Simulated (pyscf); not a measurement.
Atom transfer: `[F][SiH2][O][SiH2][F]` + `[H]` [doublet] → `[F][SiH2][O][SiH2]` [doublet] + `[FH]`

Gas phase, doublet surface, charge 0. Bonds broken: Si4–F10. Bonds formed: H7–F10. Single points on ωB97X-D3(BJ)/def2-SVP structures (PySCF, gas phase).

Transition state (Å):

```xyz
10

F     -0.4499    -0.9360     1.5016
Si    -1.2679     0.4409     1.2518
O     -1.6211     0.5734    -0.3610
Si    -0.7533     0.4890    -1.7631
H     -2.5544     0.3445     1.9763
H     -0.4364     1.5759     1.7079
H      0.6537     1.3934    -1.6479
H     -0.4318    -0.8829    -2.2121
H     -1.5722     1.2008    -2.7920
F      1.0294     0.6648    -0.6867
```

One imaginary mode, 693i cm⁻¹; descent along it reached the two sides named.

```tsv
bond	change	reactant side (Å)	saddle	product side
Si4–F10	breaks	1.623	2.090	3.0
H7–F10	forms	5.0	1.263	0.926
```

Electronic energies relative to the separated reactants (eV):

| level | barrier | reaction energy | reverse barrier |
|---|---|---|---|
| ωB97X-D3(BJ)/def2-TZVP | 1.64 | +0.97 | 0.67 |
| PBE/def2-TZVP | 1.30 | +0.78 | 0.52 |
| r²SCAN/def2-TZVP | 1.41 | +0.87 | 0.54 |
| B3LYP-D3(BJ)/def2-TZVP | 1.51 | +0.83 | 0.68 |
| PBE0-D3(BJ)/def2-TZVP | 1.52 | +0.84 | 0.68 |
| M06-2X/def2-TZVP | 1.83 | +0.96 | 0.87 |
| ωB97M-D3(BJ)/def2-TZVP | 1.68 | +0.98 | 0.70 |
| HF/def2-TZVP | 2.66 | +1.17 | 1.49 |

With ωB97M-D3(BJ)/def2-TZVP energies and thermal terms (ideal gas, 1 atm, RRHO with modes under 100 cm⁻¹ raised to 100, one conformer, R ln 2 for chiral ones without a mode under 150 cm⁻¹), in eV:

```json
[
 {"T (K)": "298", "ΔH‡": "1.71", "ΔG‡": "2.01", "ΔH": "+1.10", "ΔG": "+0.92"},
 {"T (K)": "600", "ΔH‡": "1.69", "ΔG‡": "2.32", "ΔH": "+1.08", "ΔG": "+0.76"},
 {"T (K)": "900", "ΔH‡": "1.67", "ΔG‡": "2.65", "ΔH": "+1.04", "ΔG": "+0.60"},
 {"T (K)": "1200", "ΔH‡": "1.65", "ΔG‡": "2.98", "ΔH": "+1.00", "ΔG": "+0.47"}
]
```

At the saddle there is also a short H–Si contact that neither side keeps. This saddle turned up in a search for another step; its sides and bond changes are read from the two ends of the descent. This is the saddle that the search found; another between the same sides may lie lower. The angle at the transferred F is 53°: a side-on saddle, likely not the lowest.
